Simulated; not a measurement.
Two isomers of C4H5F: A = `CC#CCF`, B = `C=C=CCF`.

Isolated molecules relaxed with PBE0-D4/def2-TZVP; ΔE leaves out vibrations. CBS: MP2 limit from def2 TZ/QZ plus the TZ coupled-cluster correction, frozen cores. Functionals use def2-TZVPP. Each species was taken in one conformer, which may not be the lowest.

A:

```xyz
10

C    -1.292   -1.338   -0.889
C    -0.372   -0.414   -0.257
C     0.386    0.359    0.263
C     1.309    1.280    0.897
F     0.934    2.597    0.697
H    -0.798   -1.909   -1.678
H    -2.128   -0.795   -1.338
H    -1.703   -2.043   -0.162
H     2.317    1.156    0.489
H     1.346    1.106    1.977
```

B:

```xyz
10

C     1.575    1.013   -0.947
C     0.437    0.478   -0.622
C    -0.695   -0.072   -0.291
C    -0.876   -0.865    0.960
F    -1.858   -0.290    1.753
H     1.822    2.026   -0.648
H     2.308    0.465   -1.530
H    -1.558    0.031   -0.943
H    -1.206   -1.883    0.732
H     0.050   -0.904    1.537
```

**Question.** Which isomer does CCSD(T)/CBS put lower? Give the gap. (An estimate is asked.)

**Answer.** The calculation gave: A, by 1.1 kcal/mol.

**Question.** Give E(B) − E(A) in kcal/mol with PBE-D4, CCSD(T)/def2-TZVPP, CCSD(T)/def2-SVP, BLYP-D4, HF/def2-TZVPP, CCSD/def2-TZVPP, B2PLYP. (Estimate.)

**Answer.** The calculation gave: PBE-D4 -1.7, CCSD(T)/def2-TZVPP 1.0, CCSD(T)/def2-SVP 1.6, BLYP-D4 -2.1, HF/def2-TZVPP 2.0, CCSD/def2-TZVPP 1.4, B2PLYP 1.4. The order is the other way round with PBE-D4, BLYP-D4.

**Question.** Does the order hold for the free energy at 298.15 K (harmonic terms from PBE0-D4)? (Best estimate.)

**Answer.** The program gave: Yes: G(B) − G(A) = +2.1 kcal/mol, for one conformer each. Modes under 60 cm⁻¹, often nearly free rotors, make the harmonic entropy too high.

Largest T1 diagnostic: 0.012.

From BLYP to BHLYP (50 % exact exchange), in def2-TZVPP and without D4, E(B) − E(A) moves by +1.8 kcal/mol. Leaving LDA and LC-ωPBE aside and taking each functional with its dispersion term where it has one, the values, not all of them listed here, spread over 4.2 kcal/mol, from BLYP-D4 to PBE-QIDH.

Wall times of runs on species here (10 atoms): BLYP-D4/def2-TZVPP single point (2 runs), 1.5 to 1.6 s each; PBE-D4/def2-TZVPP single point (2 runs), 1.9 s each; PBE0-D4/def2-TZVPP single point (2 runs), 2 s each; CCSD(T)/def2-SVP single point (2 runs), 3.7 s each; CCSD(T)/def2-TZVPP single point (2 runs), 1.7 to 2.3 min each; PBE0-D4/def2-TZVP vibrational analysis (2 runs), 1.7 to 4.5 min each. They ran on 2 to 4 threads (processor not recorded). The program was a development build.
